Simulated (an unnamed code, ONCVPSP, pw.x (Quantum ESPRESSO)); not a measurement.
## What a changed setting does to a pw.x run (fcc Pa)

Potential: optimised norm-conserving Vanderbilt (ONCV), ONCVPSP 4.0.1.1 (patched build), PBE; core [Xe] 4f14 5d10, reference 5f2 6s2 6p6 6d1 7s2; waves: 6s+7s: rc 2.90 bohr, ncon 4, nbas 7, qcut 4.9 1/bohr, 2 projectors; 6p: rc 2.86 bohr, ncon 4, nbas 7, qcut 4.5 1/bohr, 2 projectors, debl 2.1 Ha; 6d: rc 3.12 bohr, ncon 4, nbas 9, qcut 3 1/bohr, 1 projector; 5f: rc 2.18 bohr, ncon 4, nbas 8, qcut 8.4 1/bohr, 2 projectors, debl 2 Ha; local part: polynomial inside 1.98 bohr (lpopt 5, dvloc0 0 Ha); core correction: Teter function, fcfact 3.75, rcfact 1.45.

The reference run (k-mesh 12³, cutoffs 70/280 Ry, Fermi–Dirac 0.01 Ry, mixing_beta 0.4, conv_thr 1e-9, no spin) gives 1.09 GPa at 25.207 Å³/atom, where all-electron LAPW gives 0.66 GPa. This run, with its own iteration cap, changes k-mesh points per axis to 2.

```
&control
  calculation='scf', prefix='x', pseudo_dir='./', outdir='./tmp', tstress=.true., disk_io='none'
/
&system
  ibrav=0, nat=1, ntyp=1, ecutwfc=70, ecutrho=280, nbnd=14,
  occupations='smearing', smearing='fd', degauss=0.01
/
&electrons
  conv_thr=1e-09, mixing_beta=0.4, electron_maxstep=60
/
ATOMIC_SPECIES
Pa 1.0 Pa.UPF
CELL_PARAMETERS angstrom
  0.00000000 2.32718221 2.32718221
  2.32718221 0.00000000 2.32718221
  2.32718221 2.32718221 0.00000000
ATOMIC_POSITIONS crystal
Pa 0.0000 0.0000 0.0000
K_POINTS automatic
2 2 2 0 0 0
```

```bash
pw.x < Pa.scf.in > Pa.scf.out
```

Q: How does the run end?

A: It converges in 12 iterations; the free energy moves by -1.96 eV/atom and the pressure by -17.38 GPa.

```
Message from routine setup:
     using ibrav=0 with symmetry is DISCOURAGED, use correct ibrav instead
     lattice parameter (alat)  =       6.2193  a.u.
     unit-cell volume          =     170.1053 (a.u.)^3
     number of electrons       =        13.00
     number of Kohn-Sham states=           14
     kinetic-energy cutoff     =      70.0000  Ry
     charge density cutoff     =     280.0000  Ry
     scf convergence threshold =      1.0E-09
     Exchange-correlation= PBE
     number of k points=     3  Fermi-Dirac smearing, width (Ry)=  0.0100
     iteration #  1     ecut=    70.00 Ry     beta= 0.40
     total energy              =     -96.72628853 Ry
     estimated scf accuracy    <       0.37858827 Ry
     iteration #  2     ecut=    70.00 Ry     beta= 0.40
     total energy              =     -96.78243382 Ry
     estimated scf accuracy    <       0.00595182 Ry
     iteration #  3     ecut=    70.00 Ry     beta= 0.40
     total energy              =     -96.78309709 Ry
     estimated scf accuracy    <       0.00243060 Ry
     [... 6 iterations left out ...]
     iteration # 10     ecut=    70.00 Ry     beta= 0.40
     total energy              =     -96.78415119 Ry
     estimated scf accuracy    <          7.7E-09 Ry
     iteration # 11     ecut=    70.00 Ry     beta= 0.40
     total energy              =     -96.78415119 Ry
     estimated scf accuracy    <          1.5E-09 Ry
     iteration # 12     ecut=    70.00 Ry     beta= 0.40
     the Fermi energy is    20.8158 ev
!    total energy              =     -96.78415119 Ry
     estimated scf accuracy    <          9.8E-11 Ry
     smearing contrib. (-TS)   =      -0.02482563 Ry
     The total energy is F=E-TS. E is the sum of the following terms:
     one-electron contribution =       6.19970672 Ry
     hartree contribution      =       7.30209174 Ry
     xc contribution           =     -22.16562318 Ry
     ewald contribution        =     -88.09550084 Ry
     convergence has been achieved in  12 iterations
          total   stress  (Ry/bohr**3)                   (kbar)     P=     -162.98
     Message from routine punch:
     Nothing written, as per user request (disk_io='none')
```

The run took about 3.5 s on one core of a shared host (Neoverse-N1, 64 threads, 124 GiB, load 56).

Quantum ESPRESSO was version 7.5.
